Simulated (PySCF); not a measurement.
Ground-state electric properties of a mixed set of molecules.

All values: B3LYP/def2-SVPD (PySCF) at PBE0-D3(BJ)/def2-SVP geometries, gas phase, one conformer each. Core orbitals are frozen in the response; Δα² is half the sum of the squared differences of the principal polarisabilities. The calculation is non-relativistic, for gallium too. Dipoles and anisotropies that the point group forbids are given as zero.

Question: Rank by HOMO energy, highest first.
A. `C/C=C\CC`
B. `c1cnncn1`
C. `c12CCc1cc(cc2)C`
D. `C#C/C=C\C(C=C)=C/C`
E. `c1ncncn1`
F. `CN[C@@H](C)CN`

Answer: D (-6.02 eV), F (-6.14 eV), C (-6.38 eV), A (-6.72 eV), B (-6.86 eV), E (-7.88 eV).

Question: Rank by vertical ionisation energy (ΔSCF), lowest first.
A. `C/C=C\CC`
B. `C1=CN=NC=N1`
C. `n1cncnc1`
D. `Cc1ccc2c(c1)CC2`
E. `COc1ccs[c]1[GaH2]`

Answer: E (8.06 eV), D (8.30 eV), A (9.04 eV), B (9.32 eV), C (10.33 eV).

Question: Rank by mean static polarisability, highest first.
A. `CC1=CC2=C(C=C1)CC2`
B. `CN[C@@H](C)CN`
C. `c1cnncn1`
D. `COC1=[C]([GaH2])SC=C1`
E. `C#C/C=C\C(C=C)=C/C`
F. `C/C=C\CC`

Answer: E (18.12 Å³), D (17.12 Å³), A (15.47 Å³), B (10.44 Å³), F (9.70 Å³), C (7.70 Å³).

All values together:

```
            SMILES   formula  μ (D)  HOMO (eV)  LUMO (eV)  α (Å³)  Δα (Å³)  electrons  α per electron (Å³)  ΔSCF removal energy (eV)
   Cc1ccc2c(c1)CC2     C9H10   0.26      -6.38      -0.48   15.47     9.13         64                0.242                      8.30
C#C/C=C\C(C=C)=C/C     C9H10   1.19      -6.02      -1.71   18.12    14.33         64                0.283                         –
          c1cnncn1    C3H3N3   2.63      -6.86      -2.50    7.70     4.44         42                0.183                      9.32
     CN[C@@H](C)CN   C4H12N2   1.76      -6.14       0.42   10.44     1.90         50                0.209                      8.27
          C/C=C\CC     C5H10   0.28      -6.72       0.27    9.70     4.11         40                0.243                      9.04
          c1ncncn1    C3H3N3   0.00      -7.88      -1.95    7.49     4.13         42                0.178                     10.33
 COc1ccs[c]1[GaH2]  C5H7GaOS   2.87      -6.15      -1.82   17.12     9.82         92                0.186                      8.06
```

Conformers: `[CH:1]#[C:2]/[CH:3]=[CH:4]\[C:5]([CH:6]=[CH2:7])=[CH:8]/[CH3:9]` with C3–C4–C5–C6 11°, C4–C5–C6–C7 -140°; `[CH3:1][NH:2][C@@H:3]([CH3:4])[CH2:5][NH2:6]` with C1–N2–C3–C4 73°, N2–C3–C5–N6 60°, C3–C5–N6–H -50° and -167°; `[CH3:1]/[CH:2]=[CH:3]\[CH2:4][CH3:5]` with C2–C3–C4–C5 -116°; `[CH3:1][O:2][c:3]1[cH:4][cH:5][s:6][c:7]1[GaH2:8]` with C1–O2–C3–C4 -1°.

A dash marks a removal energy that wasn't run or isn't settled.

Q: By how much does the ΔSCF value exceed −ε(HOMO) over the species that have both?

A: By 1.91 to 2.46 eV, 2.20 eV on average, over 6 species.

Time and hardware: 7 timed runs behind this (TDDFT B3LYP/def2-SVPD; inputs of 9 to 19 atoms) took 39 s to 4.4 min of wall time each (median 83 s), on one thread of Arm Neoverse N1 or Intel Xeon 6975P-C (where recorded). Some hosts were shared with other jobs, which can slow a run.
